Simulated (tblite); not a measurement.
# GFN2-xTB run of triplet C2ClFS

Wanted: energy and forces of triplet C2ClFS. Input form: a Python script.

The calculation is run with tblite 0.8.0.

17 further runs of the same task are left out: 17 set aside as unsound or not needed.

## 1. The structure to begin with

The species is C2ClFS (5 atoms), meant as a triplet with charge 0. As SMILES of the parent species, `FC1=C(Cl)S1`. Geometry: relaxed at GFN2-xTB. That shape belongs to the parent species and isn't relaxed for this state.

Bond lengths: F1–C2 1.303 Å, C2–C3 1.290 Å, C3–Cl4 1.651 Å, C2–S5 1.806 Å, C3–S5 1.904 Å. Angles: F1–C2–C3 147.6°, F1–C2–S5 138.6°, C3–C2–S5 73.8°, C2–C3–Cl4 154.8°, C2–C3–S5 65.6°, Cl4–C3–S5 139.6°, C2–S5–C3 40.6°.

## 2. Energy and forces at GFN2-xTB

job.py reads:

```python
import json
import numpy as np
from tblite.interface import Calculator

symbols = ["F", "C", "C", "Cl", "S"]
numbers = np.array([9, 6, 6, 17, 16])
positions = np.array([
    [-0.053670, -0.243090, 1.935750],
    [0.084200, 0.100350, 0.686160],
    [-0.131250, -0.188190, -0.552620],
    [-0.670490, -1.134600, -1.793980],
    [0.771210, 1.465530, -0.275320],
]) / 0.529177210903

calc = Calculator("GFN2-xTB", numbers, positions, charge=0, uhf=2)
calc.set("verbosity", 0)
calc.set("accuracy", 0.1)
res = calc.singlepoint()

print(f"Total energy: {res.get('energy'):.8f} Eh")
eps = np.atleast_2d(res.get("orbital-energies")) * 27.211386
occ = np.atleast_2d(res.get("orbital-occupations"))
filled = occ.sum(axis=0) if eps.shape[0] == 1 else occ[0]
homo = np.nonzero(filled > 0.5)[0].max()
print("  MO   occupation   energy/eV")
for i in range(max(0, homo - 4), min(eps.shape[1], homo + 5)):
    print(f"{i + 1:4d} {filled[i]:10.4f} {eps[0, i]:12.4f}")
mu = res.get("dipole") * 2.541746
print(f"dipole: {np.linalg.norm(mu):.4f} D, components " + " ".join(f"{c:.4f}" for c in mu))
q = res.get("charges")
g = res.get("gradient")
print("atom     charge      dE/dx        dE/dy        dE/dz   (Eh/bohr)")
for i, s in enumerate(symbols):
    print(f"{s:<2}{i + 1:<3} {q[i]:9.4f} {g[i, 0]:12.7f} {g[i, 1]:12.7f} {g[i, 2]:12.7f}")
print(f"gradient norm {np.linalg.norm(g):.6f} Eh/bohr")
out = {k: np.asarray(res.get(k)).tolist() for k in ("energy", "gradient", "charges", "dipole", "orbital-energies", "orbital-occupations")}
out.update(symbols=symbols, positions=(positions * 0.529177210903).tolist())
json.dump(out, open("results.json", "w"))
```

Command:

```console
python job.py
```

The log of the run:

```text
Total energy: -16.60103507 Eh
  MO   occupation   energy/eV
  11     2.0000     -12.9658
  12     2.0000     -12.6396
  13     2.0000     -12.1591
  14     1.0000     -10.7766
  15     1.0000      -7.8299
  16     0.0000      -7.0607
  17     0.0000      -6.2407
  18     0.0000      -4.0252
  19     0.0000      -0.9202
dipole: 1.9416 D, components -0.8896 -1.6664 -0.4492
atom     charge      dE/dx        dE/dy        dE/dz   (Eh/bohr)
F 1     -0.1360    0.0062631    0.0146432   -0.0152238
C 2      0.1810   -0.0188634   -0.0356862   -0.0277642
C 3      0.0300    0.0107987    0.0151110    0.0593141
Cl4     -0.0366    0.0145372    0.0273335    0.0051771
S 5     -0.0384   -0.0127355   -0.0214015   -0.0215031
gradient norm 0.093897 Eh/bohr
```

Wall time 0.23 s (1 thread of Intel Xeon at 2.70GHz, shared host).

## 3. Outcome

Level: GFN2-xTB.

| quantity | value |
| --- | --- |
| total energy | -16.60104 Eh |
| dipole moment | 1.94 D |
| HOMO energy (as the program lists it) | -7.83 eV |
| LUMO energy (as the program lists it) | -7.06 eV |
| largest force on an atom | 3.196 eV/Å |

**Reading.** Mulliken charges run from -0.14 on F1 to +0.18 on C2.
